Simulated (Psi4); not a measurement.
# CH4OSi (SMILES CO[SiH]) at B3LYP/6-31G(d) (Cartesian functions)

Aim: the vertical electron affinity of CH4OSi at B3LYP/6-31G* (Cartesian functions), from 2 runs. 

The calculation is run with Psi4 1.11.

## (1) The molecule

CH4OSi: 7 atoms, total charge 0, spin state singlet. As SMILES, `CO[SiH]`. Geometry: relaxed at PBE0-D4/def2-TZVP. This is one conformer, not always the lowest.

Bond lengths: C1–O2 1.410 Å, O2–Si3 1.639 Å, C1–H4 1.092 Å, C1–H5 1.095 Å, C1–H6 1.092 Å, Si3–H7 1.552 Å. Angles: C1–O2–Si3 130.6°, O2–C1–H4 109.2°, O2–C1–H5 110.9°, O2–C1–H6 109.2°, O2–Si3–H7 97.1°, H4–C1–H5 109.5°, H4–C1–H6 108.5°, H5–C1–H6 109.5°.

## (2) Energy and forces at B3LYP/6-31G(d) (Cartesian functions)

Contents of job.py:

```python
import psi4

psi4.set_memory(2200000000)
psi4.set_num_threads(1)
psi4.core.set_output_file('ch4osi.out', False)

molecule = psi4.geometry("""
0 1
C     -0.96829567     0.91746203    -0.63967229
O     -0.83752662    -0.84376271     1.35606747
Si     1.50592275    -2.62161705     2.32417416
H     -2.44984095     0.34166248    -1.95681140
H      0.83866045     1.03462505    -1.64160508
H     -1.45376631     2.77317309     0.12358809
H      3.48030860    -1.73023324     0.34789858
units bohr
symmetry c1
""")

options = {'basis': '6-31G*', 'puream': False, 'e_convergence': 1e-09, 'd_convergence': 1e-08, 'scf_type': 'pk', 'dft_radial_points': 99, 'dft_spherical_points': 590}
psi4.set_options(options)

E, wfn = psi4.gradient("b3lyp", return_wfn=True)
psi4.oeprop(wfn, "DIPOLE", "LOWDIN_CHARGES", "MAYER_INDICES", title="B3LYP")
print('gradient / Eh bohr^-1')
print(E.np.round(6))
print(f'energy = {wfn.energy():.10f} Eh')
```

The run is started by

```console
$ python job.py
```

ch4osi.out:

```text
[...]
  Running in c1 symmetry.
[...]
  Nuclear repulsion =  101.069904561138330
[...]
  Multiplicity = 1
[...]
  Nalpha       = 16
  Nbeta        = 16
[...]
    Number of basis functions: 57
[...]
   @RKS iter   1:  -405.01936349352559   -3.95416e-01   1.11684e-02 ADIIS/DIIS
[...]
   @RKS iter  11:  -405.20299963942074   -7.95808e-13   4.04733e-09 DIIS
[...]
    Orbital Energies [Eh]
    ---------------------
    Doubly Occupied:
       1A    -66.146509     2A    -19.169707     3A    -10.241252
       4A     -5.292531     5A     -3.654313     6A     -3.650794
       7A     -3.645702     8A     -1.026847     9A     -0.700726
      10A     -0.532642    11A     -0.463502    12A     -0.462471
      13A     -0.404446    14A     -0.319375    15A     -0.316729
      16A     -0.228310
[...]
  @RKS Final Energy:  -405.20299963942074
   => Energetics <=
    Nuclear Repulsion Energy =            101.0699045611383298
    One-Electron Energy =                -759.0171770537664315
    Two-Electron Energy =                 282.1348301112170702
    DFT Exchange-Correlation Energy =     -29.3905572580096646
    Empirical Dispersion Energy =           0.0000000000000000
    VV10 Nonlocal Energy =                  0.0000000000000000
    Total Energy =                       -405.2029996394207387
[...]
  -Total Gradient:
     Atom            X                  Y                   Z
    ------   -----------------  -----------------  -----------------
       1       -0.000581079121    -0.003254527648     0.004028965762
       2        0.009679436567    -0.002118723157    -0.002105981652
       3       -0.008732897818     0.007756002279    -0.004933468755
       4        0.001620507289     0.000434919454     0.001405716765
       5       -0.001336531990    -0.000720198789     0.001470278835
       6        0.000626219200    -0.001956948534    -0.000645760573
       7       -0.001267394522    -0.000138610750     0.000774124713
[...]
 Multipole Moments:
 ------------------------------------------------------------------------------------
     Multipole            Electronic (a.u.)      Nuclear  (a.u.)        Total (a.u.)
 ------------------------------------------------------------------------------------
 L = 1.  Multiply by 2.5417464519 to convert [e a0] to [Debye]
 Dipole X            :          0.3373952           -0.3626770           -0.0252818
 Dipole Y            :         -3.1258366            3.6121422            0.4863055
 Dipole Z            :          3.4922979           -4.0483827           -0.5560848
 Magnitude           :                                                    0.7391634
[...]
```

Standard output:

```text
gradient / Eh bohr^-1
[[-0.000581 -0.003255  0.004029]
 [ 0.009679 -0.002119 -0.002106]
 [-0.008733  0.007756 -0.004933]
 [ 0.001621  0.000435  0.001406]
 [-0.001337 -0.00072   0.00147 ]
 [ 0.000626 -0.001957 -0.000646]
 [-0.001267 -0.000139  0.000774]]
energy = -405.2029996394 Eh
```

Run time: 12 s. Hardware: 1 thread of AMD EPYC 7R43 (Zen 3), shared host; peak memory 0.83 GiB.

## (3) The doublet anion: a single-point energy at UB3LYP/6-31G(d) (Cartesian functions)

Contents of job.inp:

```
memory 2200 MB

molecule mol {
  -1 2
  C
  O 1 R2
  Si 2 R3 1 A3
  H 1 R4 2 A4 3 D4
  H 1 R5 4 A5 2 D5
  H 1 R6 4 A6 5 D6
  H 3 R7 2 A7 1 D7

  R2 = 1.410234
  R3 = 1.63872
  A3 = 130.592
  R4 = 1.092386
  A4 = 109.1901
  D4 = 120.92578
  R5 = 1.095114
  A5 = 109.48344
  D5 = 121.61844
  R6 = 1.092454
  A6 = 108.53334
  D6 = 119.44861
  R7 = 1.551711
  A7 = 97.14136
  D7 = -0.00713
  units angstrom
  symmetry c1
  no_reorient
  no_com
}

set basis 6-31G*
set reference uks
set puream false
set e_convergence 1e-09
set d_convergence 1e-08
set scf_type pk
set dft_radial_points 99
set dft_spherical_points 590
set maxiter 100

E = energy("b3lyp")
```

The run is started by

```console
$ psi4 job.inp job.out -n 1
```

job.out:

```text
[...]
  Running in c1 symmetry.
[...]
  Nuclear repulsion =  101.069910450782501
[...]
  Multiplicity = 2
[...]
  Nalpha       = 17
  Nbeta        = 16
[...]
    Number of basis functions: 57
[...]
   @UKS iter   1:  -404.91764987609218   -2.93702e-01   1.26252e-02 DIIS/ADIIS
[...]
   @UKS iter  13:  -405.19109378558557   -1.02318e-12   3.12460e-09 DIIS
[...]
   @S^2 Observed:                7.535231214E-01
[...]
    Orbital Energies [Eh]
    ---------------------
    Alpha Occupied:
       1A    -65.871858     2A    -18.926361     3A    -10.060423
       4A     -5.018897     5A     -3.378969     6A     -3.378778
       7A     -3.374206     8A     -0.799609     9A     -0.508774
      10A     -0.316252    11A     -0.275610    12A     -0.266552
      13A     -0.179970    14A     -0.106690    15A     -0.095752
      16A      0.005399    17A      0.097132
    Alpha Virtual:
      18A      0.232315    19A      0.271116    20A      0.314921
      21A      0.321596    22A      0.335210    23A      0.362752
      24A      0.415385    25A      0.462972    26A      0.476352
[...]
  @UKS Final Energy:  -405.19109378558557
   => Energetics <=
    Nuclear Repulsion Energy =            101.0699104507825012
    One-Electron Energy =                -766.4319000548414351
    Two-Electron Energy =                 289.7642174228539602
    DFT Exchange-Correlation Energy =     -29.5933216043805416
    Empirical Dispersion Energy =           0.0000000000000000
    VV10 Nonlocal Energy =                  0.0000000000000000
    Total Energy =                       -405.1910937855855650
  UHF NO Occupations:
  HONO-2 :   15  A 1.9998723
  HONO-1 :   16  A 1.9984563
[...]
 Multipole Moments:
 ------------------------------------------------------------------------------------
     Multipole            Electronic (a.u.)      Nuclear  (a.u.)        Total (a.u.)
 ------------------------------------------------------------------------------------
 L = 1.  Multiply by 2.5417464519 to convert [e a0] to [Debye]
 Dipole X            :         -0.0002334            0.0000147           -0.0002187
 Dipole Y            :          0.8283481            0.1004695            0.9288176
 Dipole Z            :          3.5084790           -5.4367652           -1.9282862
 Magnitude           :                                                    2.1403247
[...]
```

Wall time 18 s (1 thread of AMD EPYC 7R43 (Zen 3), shared host); peak memory 0.83 GiB.

## (4) Outcome

At B3LYP/6-31G* (Cartesian functions):

| quantity | value |
| --- | --- |
| singlet CH4OSi: total energy | -405.20300 Eh |
| singlet CH4OSi: dipole moment | 1.88 D |
| singlet CH4OSi: HOMO energy | -6.21 eV |
| singlet CH4OSi: LUMO energy | -1.96 eV |
| singlet CH4OSi: HOMO–LUMO gap | 4.25 eV |
| singlet CH4OSi: largest force on an atom | 0.652 eV/Å |
| doublet anion: total energy | -405.19109 Eh |
| doublet anion: HOMO energy (highest over α and β) | 2.64 eV |
| doublet anion: LUMO energy (lowest over α and β) | 5.07 eV |
| doublet anion: ⟨S²⟩ | 0.754 |
| vertical electron affinity (to the doublet anion) | -0.324 eV |

The anion lies 0.32 eV (31.3 kJ/mol) above the neutral: the electron isn't bound at this level, and such a value depends on the basis. Without diffuse functions anions come out too high. The largest force (singlet CH4OSi) is 0.65 eV/Å: the shape isn't a stationary point for this species at this level. The HOMO (doublet anion) lies at positive energy, 2.64 eV, from the functional's self-interaction, a short basis or an electron that isn't bound; only total energies against the neutral tell.
